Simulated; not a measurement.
# BClFH: molecular dynamics, part 2 of 2

Purpose: to follow the molecule's vibrations and see whether its bonds hold. The start is relaxed first. Runs: 250 steps of 0.5 fs under a Nosé-Hoover thermostat at 300 K; 250 steps of 1 fs under a Nosé-Hoover thermostat at 300 K. SMILES of the start: FBCl.

RKS PBE-D4/def2-SVP. The steps go on from the part before.

### Step 8. Run 2

250 steps of 1 fs under a Nosé-Hoover thermostat at 300 K, starting from the last frame of an earlier run, with new velocities.

The input, input.yaml:

```yaml
crystal:
  periodic: [false, false, false]
  atoms:
    - { symbol: B, position_ang: [0.001182, -0.023699, 0.037734] }
    - { symbol: Cl, position_ang: [0.011147, 0.002235, 1.786115] }
    - { symbol: F, position_ang: [1.150782, 0.00602, -0.633213] }
    - { symbol: H, position_ang: [-1.015855, 0.062101, -0.576324] }
basis:
  gaussian: { orbitals: def2-SVP }
hamiltonian:
  xc: pbe
  dispersion: d4
md:
  timestep: 1.0
  n_steps: 250
  ensemble: nvt_nose_hoover
  temperature: 300.0
  initial_velocities: maxwell_boltzmann
  seed: 764444
  nose_hoover: { tau: 1.0, chain_length: 1 }
```

On the command line:

```bash
$ dft run input.yaml --threads 1 --pin off --max-ram 2048MiB --backend cpu --events-out ev --progress --plain --runs-dir out
```

The program printed (excerpt; [...] marks lines left out):

```text
Warning: RAYON_NUM_THREADS=1 ignored (pool sized by the plan → 1); use --threads N
[...]
Functional definition: PBE
[...]
555 factors; their error is unknown
[...]
mean field -15919.06912313 eV, -585.0149999426 hartree, gradient 3.5e-5 eV, S^2 0.000000; 0 other end points of the search recorded, 0 dependent functions left out
[...]
reference -15919.06914639 eV, -585.0150007971 hartree; 16, 16 occupied and 35, 35 virtual orbitals, 555 factors
md step     0: t =     0.00 fs  T =   300.0 K  F+E_penalty+E_count = -15919.11887538 eV  E_kin = 0.077556 eV  conserved = -15919.04131938 eV  (22 SCF iters)
[...]
md step    18: t =    18.00 fs  T =   328.1 K  F+E_penalty+E_count = -15918.90502381 eV  E_kin = 0.084811 eV  conserved = -15919.03110541 eV  (23 SCF iters, 3 dispersion substeps)
[...]
md step    36: t =    36.00 fs  T =   188.9 K  F+E_penalty+E_count = -15919.07990482 eV  E_kin = 0.048830 eV  conserved = -15919.04120539 eV  (26 SCF iters, 3 dispersion substeps)
[...]
md step    54: t =    54.00 fs  T =   314.4 K  F+E_penalty+E_count = -15919.06580579 eV  E_kin = 0.081290 eV  conserved = -15919.03908562 eV  (23 SCF iters, 3 dispersion substeps)
[...]
md step    71: t =    71.00 fs  T =   361.5 K  F+E_penalty+E_count = -15919.01776868 eV  E_kin = 0.093447 eV  conserved = -15919.03777565 eV  (25 SCF iters, 3 dispersion substeps)
md step    72: t =    72.00 fs  T =   309.9 K  F+E_penalty+E_count = -15919.07240260 eV  E_kin = 0.080125 eV  conserved = -15919.03987933 eV  (25 SCF iters, 3 dispersion substeps)
```

### Step 9. The output, continued: dynamics from the last frame of an earlier run

Output, continued (excerpt; [...] marks lines left out):

```text
md step    73: t =    73.00 fs  T =   222.0 K  F+E_penalty+E_count = -15919.10400558 eV  E_kin = 0.057384 eV  conserved = -15919.04121668 eV  (23 SCF iters, 3 dispersion substeps)
[...]
md step    95: t =    95.00 fs  T =   172.8 K  F+E_penalty+E_count = -15919.06264923 eV  E_kin = 0.044671 eV  conserved = -15919.04157558 eV  (24 SCF iters, 3 dispersion substeps)
[...]
md step   117: t =   117.00 fs  T =   205.3 K  F+E_penalty+E_count = -15919.06850685 eV  E_kin = 0.053073 eV  conserved = -15919.04099635 eV  (24 SCF iters, 3 dispersion substeps)
[...]
md step   139: t =   139.00 fs  T =   208.1 K  F+E_penalty+E_count = -15919.04356133 eV  E_kin = 0.053789 eV  conserved = -15919.04173229 eV  (24 SCF iters, 3 dispersion substeps)
[...]
md step   161: t =   161.00 fs  T =   292.4 K  F+E_penalty+E_count = -15919.01208034 eV  E_kin = 0.075602 eV  conserved = -15919.04086209 eV  (23 SCF iters, 3 dispersion substeps)
md step   162: t =   162.00 fs  T =   325.1 K  F+E_penalty+E_count = -15918.99625596 eV  E_kin = 0.084038 eV  conserved = -15919.04021324 eV  (23 SCF iters, 3 dispersion substeps)
```

### Step 10. The log goes on: dynamics from the last frame of an earlier run

The log, continued (excerpt; [...] marks lines left out):

```text
md step   163: t =   163.00 fs  T =   271.5 K  F+E_penalty+E_count = -15918.96456297 eV  E_kin = 0.070199 eV  conserved = -15919.03728985 eV  (24 SCF iters, 3 dispersion substeps)
[...]
md step   182: t =   182.00 fs  T =   251.8 K  F+E_penalty+E_count = -15919.08022253 eV  E_kin = 0.065084 eV  conserved = -15919.04217287 eV  (24 SCF iters, 3 dispersion substeps)
[...]
md step   201: t =   201.00 fs  T =   315.1 K  F+E_penalty+E_count = -15919.09576209 eV  E_kin = 0.081466 eV  conserved = -15919.04066579 eV  (23 SCF iters, 3 dispersion substeps)
[...]
md step   220: t =   220.00 fs  T =   260.7 K  F+E_penalty+E_count = -15919.07643573 eV  E_kin = 0.067395 eV  conserved = -15919.04075721 eV  (23 SCF iters, 3 dispersion substeps)
[...]
md step   249: t =   249.00 fs  T =   256.1 K  F+E_penalty+E_count = -15919.10313947 eV  E_kin = 0.066211 eV  conserved = -15919.03968904 eV  (23 SCF iters, 3 dispersion substeps)
[...]
md step   250: t =   250.00 fs  T =   287.4 K  F+E_penalty+E_count = -15919.09774765 eV  E_kin = 0.074289 eV  conserved = -15919.03966341 eV  (23 SCF iters, 3 dispersion substeps)
Total energy: -15919.09777089 eV, -585.0160527282 hartree
Atom 0 at     0.013873    -0.025649     0.032953 Å, force     0.666045     0.188209     0.726696 eV/Å
Atom 1 at     0.008434     0.004351     1.786849 Å, force     0.207745    -0.045458     0.093645 eV/Å
Atom 2 at     1.148880     0.007993    -0.636042 Å, force     0.156405    -0.061488    -0.019315 eV/Å
Atom 3 at    -1.020671    -0.028595    -0.497564 Å, force    -1.030194    -0.081263    -0.801026 eV/Å
Dipole moment:    -0.093321    -0.009977    -0.046417 e Å
```

Wall time 2.9 min (1 thread of Arm Neoverse V2, shared host); peak memory 0.091 GiB.

### Step 11. What the atoms did

One step in 10; energies are changes from step 0:

```csv
time (fs),T (K),potential energy change (meV/atom),conserved energy change (meV/atom)
0.0,300,0.0,0.00
10.0,213,31.2,0.96
20.0,234,24.4,0.38
30.0,276,-0.7,0.00
40.0,240,47.6,1.43
50.0,260,1.3,-0.12
60.0,297,15.6,0.32
70.0,278,39.3,1.32
80.0,268,0.3,-0.04
90.0,264,25.8,0.41
100.0,262,12.6,0.48
110.0,296,16.9,0.04
120.0,335,17.2,0.71
130.0,290,14.9,0.35
140.0,382,17.6,0.00
150.0,343,10.1,0.61
160.0,230,27.3,0.31
170.0,433,8.9,0.14
180.0,205,9.9,-0.04
190.0,160,25.6,0.00
200.0,429,6.7,0.24
210.0,176,24.7,0.09
220.0,261,10.6,0.14
230.0,444,11.7,0.12
240.0,269,31.9,0.62
250.0,287,5.3,0.41
```

time (fs), T (K) and a bar:
```
      0.0        300 #################
     11.0        286 ###############
     22.0        270 #############
     33.0        403 ##############################
     43.0        259 ###########
     54.0        314 ##################
     65.0        185 #
     76.0        378 ###########################
     87.0        254 ##########
     98.0        384 ############################
    109.0        213 #####
    120.0        335 #####################
    130.0        290 ###############
    141.0        375 ##########################
    152.0        265 ############
    163.0        272 #############
    174.0        401 ##############################
    185.0        174 
    196.0        330 ####################
    207.0        284 ##############
    217.0        379 ###########################
    228.0        216 #####
    239.0        369 ##########################
    250.0        287 ###############
```

Maxima of the velocity power spectrum (cm⁻¹, relative height; resolution about 270 cm⁻¹): 770 (100), 1270 (54), 2300 (90).

### Step 12. Positions and forces

Extended XYZ, with forces in eV/Å:

```xyz
4
time_fs=31.0 T=270 dE=0.0206
B     0.000   -0.012    0.047    1.515    0.131   -0.186
Cl    0.009    0.002    1.786    0.140   -0.033    0.286
F     1.155    0.004   -0.641   -0.602   -0.054    0.539
H    -1.009   -0.002   -0.533   -1.053   -0.044   -0.638
4
time_fs=62.0 T=361 dE=0.1193
B    -0.032    0.032    0.013    2.136   -0.818    1.251
Cl    0.022   -0.002    1.775   -0.189    0.310   -0.066
F     1.148   -0.004   -0.599   -0.264    0.407   -0.168
H    -0.998   -0.196   -0.553   -1.683    0.102   -1.017
4
time_fs=94.0 T=227 dE=0.0729
B     0.016   -0.043   -0.009   -0.223    0.686    1.991
Cl    0.009    0.005    1.804    0.108   -0.225   -1.015
F     1.147    0.012   -0.641    0.891   -0.238   -0.441
H    -1.015    0.074   -0.561   -0.776   -0.223   -0.535
4
time_fs=125.0 T=213 dE=-0.0049
B    -0.004   -0.023    0.028   -0.784    0.238    0.102
Cl    0.019    0.003    1.773   -0.007   -0.063    0.334
F     1.143    0.008   -0.605    0.370   -0.076   -0.436
H    -1.086   -0.006   -0.551    0.421   -0.099   -0.001
4
time_fs=156.0 T=255 dE=0.0550
B    -0.001   -0.001    0.058   -0.774   -0.498   -1.579
Cl    0.015    0.001    1.773    0.115    0.115    0.931
F     1.151    0.004   -0.622   -0.530    0.128    0.245
H    -1.121   -0.114   -0.542    1.189    0.255    0.403
4
time_fs=188.0 T=317 dE=0.1279
B    -0.045    0.008    0.003    1.292   -0.762   -0.364
Cl    0.014    0.001    1.802   -0.188    0.164   -1.097
F     1.176    0.003   -0.640   -1.983    0.215    0.863
H    -1.107   -0.160   -0.657    0.880    0.384    0.598
4
time_fs=219.0 T=182 dE=0.0413
B    -0.031   -0.049    0.033    1.584    0.818   -0.192
Cl    0.019    0.005    1.776   -0.080   -0.219    0.230
F     1.157    0.014   -0.613   -1.041   -0.329    0.341
H    -1.056    0.070   -0.554   -0.463   -0.270   -0.379
4
time_fs=250.0 T=287 dE=0.0211
B     0.014   -0.026    0.033    0.666    0.188    0.727
Cl    0.008    0.004    1.787    0.208   -0.045    0.094
F     1.149    0.008   -0.636    0.156   -0.061   -0.019
H    -1.021   -0.029   -0.498   -1.030   -0.081   -0.801
```

Reading of run 2. Against a set 300 K the second half averages 299 K with a spread of 96 K. A thermostat time of 1 fs is as short as the fastest vibrations or shorter, so the thermostat can drive swings of its own. The conserved energy strays from its start by at most 2.55 meV/atom, 13 % of the mean kinetic energy, which is poor: the step of 1 fs is too long for the fastest motion. The bonds all hold.

### Step 13. Results

This closing draws on all 2 parts.

| quantity | value |
| --- | --- |
| relaxation of the start | 5 moves, 0.116 eV lower |
| run 1: length | 250 steps of 0.5 fs |
| run 1: temperature, first and last step | 300 and 386 K |
| run 1: temperature, second half | mean 197 K, from 27 to 387 K |
| run 1: potential energy, second half | +12 meV/atom from this run's first step |
| run 1: largest change of the conserved energy | 0.05 meV/atom |
| run 1: bonds formed or broken | 0 |
| run 2: length | 250 steps of 1 fs |
| run 2: temperature, first and last step | 300 and 287 K |
| run 2: temperature, second half | mean 299 K, from 137 to 608 K |
| run 2: potential energy, second half | +17 meV/atom from this run's first step |
| run 2: largest change of the conserved energy | 2.55 meV/atom |
| run 2: bonds formed or broken | 0 |

What this shows: Mean temperatures of the second halves: 197 K, 299 K. No bond formed or broke in any run. A run of 250 fs with 4 atoms shows the motion but fixes no equilibrium value. The nuclei move classically, without zero-point motion, which matters most for hydrogen.
